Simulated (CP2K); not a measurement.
# GFN2-xTB run of CH5NSi (SMILES C[Si]N)

Aim: the vertical ionisation energy of CH5NSi at GFN2-xTB, from 2 runs. 

Program for the calculation: CP2K 2026.2.

2 further runs of the same task are left out: 2 set aside as unsound or not needed. Runs told in other sessions of the task aren't counted.

**1. The system as given**

CH5NSi has 8 atoms, charge 0, and is taken as a singlet. As SMILES, `C[Si]N`. Geometry: relaxed at PBE0-D4/def2-TZVP. This is one conformer, not always the lowest.

Bond lengths: C1–Si2 1.904 Å, Si2–N3 1.709 Å, C1–H4 1.094 Å, C1–H5 1.094 Å, C1–H6 1.098 Å, N3–H7 1.008 Å, N3–H8 1.010 Å. Angles: C1–Si2–N3 98.7°, Si2–C1–H4 115.0°, Si2–C1–H5 110.7°, Si2–C1–H6 107.9°, Si2–N3–H7 121.7°, Si2–N3–H8 126.1°, H4–C1–H5 108.8°, H4–C1–H6 108.0°, H5–C1–H6 106.1°, H7–N3–H8 112.1°.

**2. The energy at GFN2-xTB**

The input, molecule.xyz:

```xyz
8

C     -0.660000     0.824700    -0.552100
Si     0.963800     0.653800     0.427700
N      0.932200    -1.034400     0.690700
H     -1.026400    -0.101800    -1.004300
H     -0.562500     1.583400    -1.334100
H     -1.431400     1.195000     0.135900
H      1.651200    -1.501900     1.220100
H      0.225200    -1.675700     0.360300
```

The input, qs.inp:

```
&GLOBAL
    PROJECT_NAME qs
    RUN_TYPE ENERGY
    PRINT_LEVEL MEDIUM
&END GLOBAL

&FORCE_EVAL
    METHOD Quickstep
    &DFT
        &QS
            METHOD XTB
            EPS_DEFAULT 1.0E-10
            &XTB
                GFN_TYPE TBLITE
                &TBLITE
                    METHOD GFN2
                &END TBLITE
                CHECK_ATOMIC_CHARGES F
            &END XTB
        &END QS
        &POISSON
            PERIODIC NONE
            POISSON_SOLVER ANALYTIC
        &END POISSON
        &SCF
            SCF_GUESS ATOMIC
            EPS_SCF 1.0E-06
            MAX_SCF 150
            ADDED_MOS 8
            &DIAGONALIZATION
                ALGORITHM STANDARD
            &END DIAGONALIZATION
            &MIXING
                METHOD DIRECT_P_MIXING
                ALPHA 0.4
            &END MIXING
            &SMEAR ON
                METHOD FERMI_DIRAC
                ELECTRONIC_TEMPERATURE [K] 300
            &END SMEAR
        &END SCF
        &PRINT
            &MOMENTS
                PERIODIC F
                REFERENCE COM
                MAX_MOMENT 1
            &END MOMENTS
            &MO ON
                ENERGIES T
                OCCUPATION_NUMBERS T
                NDIGITS 6
                &EACH
                    QS_SCF 0
                &END EACH
                ADD_LAST NUMERIC
            &END MO
            &HIRSHFELD OFF
            &END HIRSHFELD
        &END PRINT
    &END DFT
    &SUBSYS
        &CELL
            ABC 11.1 11.3 10.6
            PERIODIC NONE
        &END CELL
        &TOPOLOGY
            COORD_FILE_NAME molecule.xyz
            COORD_FILE_FORMAT XYZ
            &CENTER_COORDINATES
            &END CENTER_COORDINATES
        &END TOPOLOGY
    &END SUBSYS
&END FORCE_EVAL
```

Started as:

```sh
$ OMP_NUM_THREADS=1 cp2k.psmp qs.inp > qs.out
```

The log of the run:

```text
CP2K| version string:                                       CP2K version 2026.2
[...]
 GLOBAL| Method name                                                        CP2K
[...]
 GLOBAL| Run type                                                         ENERGY
[...]
                             - Atoms:                                          8
[...]
                             - Spherical basis functions:                     22
[...]
 Number of electrons:                                                         18
[...]
  *** SCF run converged in    18 steps ***
[...]
  Fermi energy:                                                -0.23783971178685
[...]
 TB_DIPOLE| Moment [Debye]          1.47219610       0.16593602       0.82024378
 TB_DIPOLE| Derivative [a.u.]       0.00000000       0.00000000       0.00000000
[...]
 ENERGY| Total FORCE_EVAL ( QS ) energy [hartree]             -9.293851679308286
[...]
```

Wall time 0.3 s (1 thread of Arm Neoverse V1, shared host).

**3. The doublet cation, same level**

molecule.xyz is that of step 2.

The input, qs.inp:

```
&global
  project qs
  run_type ENERGY
  print_level MEDIUM
&end global
&force_eval
  method QUICKSTEP
  &dft
    charge 1
    multiplicity 2
    unrestricted_kohn_sham T
    &qs
      method XTB
      eps_default 1.0E-10
      &xtb
        gfn_type TBLITE
        &tblite
          method GFN2
        &end tblite
        check_atomic_charges F
      &end xtb
    &end qs
    &poisson
      periodic NONE
      poisson_solver ANALYTIC
    &end poisson
    # self-consistent field
    &scf
      scf_guess ATOMIC
      eps_scf 1.0E-06
      max_scf 150
      added_mos 8
      &diagonalization
        algorithm STANDARD
      &end diagonalization
      &mixing
        method DIRECT_P_MIXING
        alpha 0.4
      &end mixing
      &smear ON
        method FERMI_DIRAC
        electronic_temperature [K] 300
        fixed_magnetic_moment 1.0
      &end smear
    &end scf
    # extra output
    &print
      &moments
        periodic F
        reference COM
        max_moment 1
      &end moments
      &mo ON
        energies T
        occupation_numbers T
        ndigits 6
        &each
          qs_scf 0
        &end each
        add_last NUMERIC
      &end mo
      &hirshfeld OFF
      &end hirshfeld
    &end print
  &end dft
  &subsys
    # vacuum box
    &cell
      abc 11.1 11.3 10.6
      periodic NONE
    &end cell
    &topology
      coord_file_name molecule.xyz
      coord_file_format XYZ
      &center_coordinates
      &end center_coordinates
    &end topology
  &end subsys
&end force_eval
```

Started as:

```sh
$ OMP_NUM_THREADS=1 cp2k.psmp -i qs.inp -o qs.out
```

The log of the run:

```text
CP2K| version string:                                       CP2K version 2026.2
[...]
 GLOBAL| Method name                                                        CP2K
[...]
 GLOBAL| Run type                                                         ENERGY
[...]
                             - Atoms:                                          8
[...]
                             - Spherical basis functions:                     22
[...]
 Number of electrons:                                                          9
[...]
  *** SCF run converged in    20 steps ***
[...]
  Fermi energy:                                                -0.55218881560620
[...]
 TB_DIPOLE| Moment [Debye]         -0.18328315      -0.52499654       0.02069065
 TB_DIPOLE| Derivative [a.u.]       0.00000000       0.00000000       0.00000000
[...]
 ENERGY| Total FORCE_EVAL ( QS ) energy [hartree]             -8.857410510017036
[...]
```

It took 0.32 s on 1 thread of Arm Neoverse V1, shared host.

**4. Results**

At GFN2-xTB:

```
                                                 quantity         value
                             singlet CH5NSi: total energy   -9.29385 Eh
singlet CH5NSi: dipole moment (from atomic charges alone)        1.69 D
                              singlet CH5NSi: HOMO energy      -8.50 eV
                              singlet CH5NSi: LUMO energy      -5.58 eV
                            singlet CH5NSi: HOMO–LUMO gap       2.93 eV
                        singlet CH5NSi: dispersion energy  -9.32 kJ/mol
                             doublet cation: total energy   -8.85741 Eh
       doublet cation: HOMO energy (highest over α and β)     -15.78 eV
        doublet cation: LUMO energy (lowest over α and β)     -15.28 eV
                        doublet cation: dispersion energy  -7.25 kJ/mol
       vertical ionisation energy (to the doublet cation)     11.876 eV
```

In words: Removing an electron at fixed nuclei costs 11.88 eV (1146 kJ/mol). xTB total energies overstate such differences by several eV unless an empirical shift is taken off; none is applied here. The dipole (singlet CH5NSi) comes from point charges on the atoms alone, without atomic dipoles, so it is partial.
